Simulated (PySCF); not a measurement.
## One molecule, a ladder of functionals, a line

Molecule: Ethylisocyanate (CCN=C=O, C$_{3}$H$_{5}$NO).

Bonds (- single, = double, # triple, : aromatic): C1-C2 1.519 Å, C2-N3 1.425 Å, N3=C4 1.196 Å, C4=O5 1.173 Å. C1 carries H6, H7, H8; C2 carries H9, H10.

GIAO shieldings (ppm, equivalent atoms averaged) in PySCF on the PBE0-D3(BJ)/def2-SVP geometry, basis pcSseg-2, gas phase, non-relativistic:

| functional | exact exchange (%) | σ(C2) | σ(N3) | σ(O5) |
| --- | --- | --- | --- | --- |
| BLYP | 0 | 132.6 | 209.2 | 193.6 |
| BP86 | 0 | 137.6 | 211.5 | 194.3 |
| PBE | 0 | 137.8 | 211.4 | 193.8 |
| B3LYP | 20 | 138.3 | 213.6 | 198.2 |
| mPW1PW91 | 25 | 143.4 | 216.1 | 198.7 |
| HF | 100 | 155.3 | 229.4 | 217.8 |

Question: Fit each shielding as a line in the percentage of exact exchange.

Answer: σ(C2) = 136.1 + 0.19 x (rms 2.1 ppm); σ(N3) = 210.7 + 0.19 x (rms 0.9 ppm); σ(O5) = 193.6 + 0.24 x (rms 0.5 ppm). The functionals also differ in their semilocal parts, which the line can't hold; Hartree–Fock has no correlation at all.

Question: What does the line predict for PBE0 (25 %), and what does the run give?

Answer: σ(C2): 140.8 predicted, 144.2 computed; σ(N3): 215.4 predicted, 216.6 computed; σ(O5): 199.6 predicted, 199.4 computed ppm.

Time and hardware: 7 timed runs behind this (inputs of 10 atoms) needed 11 to 29 s of wall time each (median 21 s), on one thread of Arm Neoverse V2. For example: HF/pcSseg-2 NMR shielding, 11 s; PBE0/pcSseg-2 NMR shielding, 19 s; BP86/pcSseg-2 NMR shielding, 27 s; BLYP/pcSseg-2 NMR shielding, 29 s. Each time covers all that its run computed. The hosts were shared with other jobs, which can slow a run.
